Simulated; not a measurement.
Born–Oppenheimer molecular dynamics of CS2 + H2 (5 atoms, charge 0, multiplicity 1). It starts from a relaxed structure.

Computed with RKS B3LYP-D4/def2-SVP.

```json
{"ensemble": "NVE (velocity Verlet)", "time step": "0.5 fs", "steps asked": "300", "starting velocities drawn for": "300 K", "seed": "995150"}
```

First frame:

```xyz
5
Properties=species:S:1:pos:R:3
H -0.300 -0.263 -1.982
H 0.258 0.251 -1.922
S 1.160 1.063 1.257
C 0.014 0.004 1.303
S -1.132 -1.055 1.344
```

Task: What does the run give?

Result: The run went to its last step.

* steps done: 300
* time covered: 150 fs
* mean temperature over the second half: 176 K
* spread of the potential energy over the second half: 2.2 meV per atom
* mean potential energy of the second half above the start: 9.7 meV per atom

The conserved energy stayed within 0.033 meV per atom of its start (net change 0.015 meV per atom), so the integration is sound. A run of 0.15 ps of so small a system gives no equilibrium averages.

Task: What happens to the structure?

Result: The same pairs are bonded in the first frame and the last. Pairs count as bonded within 1.25 times the sum of covalent radii (0.12 Å more for H–H). Another seed would give other details.

Task: How do temperature and energy run in time?

Result: 
```
time (fs)  T (K)  potential energy less start (eV)  conserved less start (meV/atom)
      0.0    300                             0.000                             0.00
     12.5    212                             0.034                             0.02
     25.0    167                             0.052                             0.03
     37.5    184                             0.045                             0.03
     50.0    213                             0.034                             0.02
     62.5    191                             0.042                             0.00
     75.0    210                             0.035                             0.01
     87.5    176                             0.048                             0.02
    100.0    137                             0.063                             0.03
    112.5    147                             0.060                             0.02
    125.0    232                             0.027                             0.00
    137.5    180                             0.046                             0.01
    150.0    167                             0.052                             0.01
```

Time of the run: 3.6 min on 1 thread of Arm Neoverse V2, on a shared host, peak memory 0.096 GiB.
